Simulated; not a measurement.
Run this with the program, Python API and show what comes out.

Contents of `alh5ssi.xyz`:
```text
8

Al   -0.71600    1.06290   -1.17660
S     0.27550   -0.90490   -1.30840
Si    0.57810   -0.95600    0.79950
H    -2.26780    1.18420   -0.95340
H     0.08820    2.44770   -1.31350
H     1.31590   -2.18380    1.16070
H    -0.65200   -0.91790    1.52360
H     1.47020    0.21080    1.21220
```

`alh5ssi_scan.py`
```python
"""Stretching a bond of AlH5SSi, the rest held rigid."""

import dft as az
import numpy as np

SETTINGS = {
    "basis_set": "def2-SVP",
    "functional": "cam_b3lyp",
}

alh5ssi = az.Crystal.molecule_from_extxyz("alh5ssi.xyz")

symbols = [site.symbol for site in alh5ssi.cartesian_sites]
start = np.array([site.position_ang for site in alh5ssi.cartesian_sites])
axis = (start[2] - start[1]) / np.linalg.norm(start[2] - start[1])
moving = [2, 5, 6, 7]
lengths, energies = [1.875, 1.96, 2.045, 2.13, 2.215, 2.301, 2.386, 2.514], []
for length in lengths:
    xyz = start.copy()
    xyz[moving] += (length - np.linalg.norm(start[2] - start[1])) * axis
    point = az.Crystal.molecule()
    for symbol, place in zip(symbols, xyz):
        point = point.atom(symbol, place.tolist())
    job = (
        point.calculation()
        .basis(gaussian=SETTINGS["basis_set"])
        .functional(SETTINGS["functional"])
    )
    r = job.run(threads=1, backend="cpu").report
    energies.append(r["free_energy_ev"])
    print(f"r = {length:6.3f} A  E = {energies[-1]:.5f} eV  <S^2> = {abs(r['mean_field']['state']['spin_squared']):.3f}")

# quartic fit about the minimum
fit = np.polynomial.Polynomial.fit(lengths, np.array(energies) - min(energies), 4).convert()
roots = [r.real for r in fit.deriv().roots() if abs(r.imag) < 1e-9 and fit.deriv(2)(r.real) > 0]
r_e = min(roots, key=lambda r: abs(r - lengths[int(np.argmin(energies))]))
print(f"minimum of the fit at {r_e:.4f} A, force constant {fit.deriv(2)(r_e):.2f} eV/A^2")
```

```console
$ python alh5ssi_scan.py
r =  1.875 A  E = -25383.67165 eV  <S^2> = 0.000
r =  1.960 A  E = -25384.18891 eV  <S^2> = 0.000
r =  2.045 A  E = -25384.46230 eV  <S^2> = 0.000
r =  2.130 A  E = -25384.56178 eV  <S^2> = 0.000
r =  2.215 A  E = -25384.53854 eV  <S^2> = 0.000
r =  2.301 A  E = -25384.42850 eV  <S^2> = 0.000
r =  2.386 A  E = -25384.26201 eV  <S^2> = 0.000
r =  2.514 A  E = -25383.94581 eV  <S^2> = 0.000
minimum of the fit at 2.1514 A, force constant 15.50 eV/A^2
```

Reading the output:
- These settings explore the input space; basis and method may be short of convergence.
- The rest of the molecule is held rigid at a force-field or estimated start geometry, and the basis set is modest; single-reference methods fail as a bond breaks.
- The orbitals are restricted, so S² is zero by construction.
- Wall time of the script: 19 s on 1 thread of Arm Neoverse V2, with other jobs on the host, peak memory 0.24 GiB.
